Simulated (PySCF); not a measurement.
Species: 1,1-dichloropropane, C3H6Cl2.
SMILES: `CCC(Cl)Cl`

A PySCF run (density fitting, gas phase, GFN2-xTB geometry) gave HOMO -7.29 eV, LUMO -1.10 eV, dipole 2.37 D and E = -1038.308 Eh.

Question: Which of these levels was it?
A. BLYP/aug-cc-pVDZ
B. B3LYP/pcSseg-1
C. PBE0/pcSseg-1
D. X3LYP/IGLO-II
E. PW91/6-311G**

Answer: E. It is PW91/6-311G**. All candidates on this geometry:

| level and settings | kind | basis functions | SCF cycles | E (Eh) | HOMO (eV) | LUMO (eV) | dipole (D) |
| --- | --- | --- | --- | --- | --- | --- | --- |
| BLYP/aug-cc-pVDZ | GGA | 177 | 14 | -1038.2718 | -7.04 | -1.03 | 2.21 |
| PW91/6-311G**, fitting basis def2-qzvpp-jkfit | GGA | 142 | 10 | -1038.3084 | -7.29 | -1.10 | 2.37 |
| B3LYP/pcSseg-1, energy threshold 1e-11 Eh | global hybrid | 129 | 11 | -1038.3163 | -8.31 | -0.11 | 2.28 |
| X3LYP/IGLO-II, start guess huckel | global hybrid | 172 | 15 | -1038.1740 | -8.14 | 0.14 | 1.92 |
| PBE0/pcSseg-1 | global hybrid | 129 | 12 | -1037.8319 | -8.62 | 0.14 | 2.34 |

The nearest other candidate, by the summed differences of HOMO and LUMO, is BLYP/aug-cc-pVDZ: its HOMO differs by +0.25 eV and its LUMO by +0.07 eV. Cycle counts include a coarse-grid stage where the run had one. All basis functions are spherical, in the Pople sets too.

Shape of the structure used: `[CH3:1][CH2:2][CH:3]([Cl:4])[Cl:5]`: C1–C2–C3–Cl4 67°.

Run times: 5 timed runs behind this (inputs of 11 atoms) took 8.1 to 19 s of wall time each (median 8.9 s), on one thread of Arm Neoverse V2. Among them: PBE0/pcSseg-1 NMR shielding, 8.1 s; B3LYP/pcSseg-1 NMR shielding, 8.8 s; X3LYP/IGLO-II indirect spin-spin coupling, 15 s; TDDFT BLYP/aug-cc-pVDZ, 19 s. This isn't a like-for-like benchmark. The hosts were shared with other jobs, which can slow a run.
